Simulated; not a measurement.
**C3H6: rigid scan of one bond length in Python**

How does the energy of C3H6 change as one bond is stretched? Aim: a rigid scan of one bond length, for C3H6, run from a script. SMILES: C=CC.

Program: an electronic-structure code through its Python package. Level of theory: PBE0+D3(BJ)/def2-SVP. These are calculated values, not measurements.

**1. The structure**

Bond lengths: C1–C2 1.320 Å, C2–C3 1.499 Å, C1–H4 1.078 Å, C1–H5 1.076 Å, C2–H6 1.082 Å, C3–H7 1.089 Å, C3–H8 1.087 Å, C3–H9 1.089 Å. Angles: C1–C2–C3 124.0°, C1–C2–H6 119.8°, C3–C2–H6 116.2°, C2–C1–H4 121.6°, C2–C1–H5 122.2°, H4–C1–H5 116.2°, C2–C3–H7 110.4°, C2–C3–H8 111.2°, C2–C3–H9 110.5°, H7–C3–H8 108.5°, H7–C3–H9 107.6°, H8–C3–H9 108.6°.

No structure file is read: the coordinates are typed or built in the script.

**2. Script**

The input, scan_c3h6.py:

```python
import dft as az
import matplotlib.pyplot as plt
import numpy as np

mol = (
    az.Crystal.molecule()
    .atom("C", (-1.11388, 0.42658, -0.67911))
    .atom("C", (0.16289, 0.41046, -0.34539))
    .atom("C", (0.74982, -0.51682, 0.67513))
    .atom("H", (-1.82568, -0.24466, -0.22545))
    .atom("H", (-1.50448, 1.10554, -1.41743))
    .atom("H", (0.85167, 1.09559, -0.8216))
    .atom("H", (0.61067, -1.55339, 0.37128))
    .atom("H", (1.81325, -0.33609, 0.80529))
    .atom("H", (0.25574, -0.38721, 1.63728))
)

symbols = [site.symbol for site in mol.cartesian_sites]
start = np.array([site.position_ang for site in mol.cartesian_sites])
axis = (start[7] - start[2]) / np.linalg.norm(start[7] - start[2])
moving = [7]
lengths, energies = [0.956, 1.0, 1.043, 1.087, 1.13, 1.173, 1.217, 1.282], []
for length in lengths:
    xyz = start.copy()
    xyz[moving] += (length - np.linalg.norm(start[7] - start[2])) * axis
    point = az.Crystal.molecule()
    for symbol, place in zip(symbols, xyz):
        point = point.atom(symbol, place.tolist())
    base = point.calculation()
    base = base.basis(gaussian="def2-SVP")
    base = base.functional("PBE0", dispersion="d3bj").accuracy("medium")
    base = base.scf(lower_state_search="light")
    summary = base.run().report
    energies.append(summary["free_energy_ev"])
    print(f"r = {length:6.3f} A  E = {energies[-1]:.5f} eV  <S^2> = {abs(summary['mean_field']['state']['spin_squared']):.3f}")

fit = np.polynomial.Polynomial.fit(lengths, np.array(energies) - min(energies), 4).convert()
roots = [r.real for r in fit.deriv().roots() if abs(r.imag) < 1e-9 and fit.deriv(2)(r.real) > 0]
r_e = min(roots, key=lambda r: abs(r - lengths[int(np.argmin(energies))]))
print(f"minimum of the fit at {r_e:.4f} A, force constant {fit.deriv(2)(r_e):.2f} eV/A^2")
plt.figure(figsize=(4.5, 3))
plt.plot(lengths, np.array(energies) - min(energies), "o-")
plt.xlabel("bond length (A)")
plt.ylabel("E - E(min) (eV)")
plt.tight_layout()
plt.savefig("scan.png", dpi=100)
```

**3. What the engine is handed**

The engine receives this input (first run):

```yaml
crystal:
  periodic: [false, false, false]
  atoms:
    - { symbol: C, position_ang: [-1.11388, 0.42658, -0.67911] }
    - { symbol: C, position_ang: [0.16289, 0.41046, -0.34539] }
    - { symbol: C, position_ang: [0.74982, -0.51682, 0.67513] }
    - { symbol: H, position_ang: [-1.82568, -0.24466, -0.22545] }
    - { symbol: H, position_ang: [-1.50448, 1.10554, -1.41743] }
    - { symbol: H, position_ang: [0.85167, 1.09559, -0.8216] }
    - { symbol: H, position_ang: [0.61067, -1.55339, 0.37128] }
    - { symbol: H, position_ang: [1.6855185409885627, -0.35779797004705255, 0.7896561296889041] }
    - { symbol: H, position_ang: [0.25574, -0.38721, 1.63728] }
accuracy: medium
basis:
  gaussian:
    orbitals: def2-SVP
hamiltonian:
  xc: pbe0
  dispersion: d3bj
scf:
  lower_state_search: light
```

**4. Running it**

The run is started by

```
> python scan_c3h6.py
```

The log of the run:

```text
r =  0.956 A  E = -3201.46969 eV  <S^2> = 0.000
r =  1.000 A  E = -3201.72843 eV  <S^2> = 0.000
r =  1.043 A  E = -3201.87018 eV  <S^2> = 0.000
r =  1.087 A  E = -3201.92591 eV  <S^2> = 0.000
r =  1.130 A  E = -3201.91203 eV  <S^2> = 0.000
r =  1.173 A  E = -3201.84559 eV  <S^2> = 0.000
r =  1.217 A  E = -3201.73561 eV  <S^2> = 0.000
r =  1.282 A  E = -3201.51648 eV  <S^2> = 0.000
minimum of the fit at 1.0981 A, force constant 34.17 eV/A^2
```

Run time: 8.9 s. Hardware: 1 thread of Arm Neoverse V2, shared host; peak memory 0.23 GiB.

**5. Inputs of later runs**

The engine's inputs for some of the other runs:

Run 3, against run 1:

```diff
@@ -11 +11 @@
-    - { symbol: H, position_ang: [1.6855185409885627, -0.35779797004705255, 0.7896561296889041] }
+    - { symbol: H, position_ang: [1.7706710232751786, -0.34332629995719227, 0.8000784866794215] }
```

Run 5, against run 1:

```diff
@@ -11 +11 @@
-    - { symbol: H, position_ang: [1.6855185409885627, -0.35779797004705255, 0.7896561296889041] }
+    - { symbol: H, position_ang: [1.8558235055617947, -0.328854629867332, 0.8105008436699389] }
```

Run 8, against run 1:

```diff
@@ -11 +11 @@
-    - { symbol: H, position_ang: [1.6855185409885627, -0.35779797004705255, 0.7896561296889041] }
+    - { symbol: H, position_ang: [2.0045956585223195, -0.3035707924689554, 0.8287100191016475] }
```

**6. What each run gave**

One row for each of the 8 runs:

```csv
run,distance (Å),energy from run 4 (eV),SCF cycles,CPU time (s)
1,0.96,0.4562,14,0.97
2,1.00,0.1975,14,0.97
3,1.04,0.0557,14,0.97
4,1.09,0.0000,14,0.97
5,1.13,0.0139,14,0.96
6,1.17,0.0803,14,0.96
7,1.22,0.1903,14,0.97
8,1.28,0.4094,14,0.96
```

**7. What came out**

| quantity | value |
| --- | --- |
| bond length at the fit's minimum | 1.0981 Å |
| runs compared | 8 |
| range of energy | 0.456 eV |
| lowest point, distance (Å) | 1.09 |

**Reading.** The lowest point, at 1.09, lies inside the range. The ends stand 0.456 and 0.409 eV above it. The distance scanned is the script's pair 2, 7. Notes:
- The rest of the molecule is held rigid at a force-field or estimated start geometry, and the basis set is modest; single-reference methods fail as a bond breaks.
- The orbitals are restricted, so S² is zero by construction.
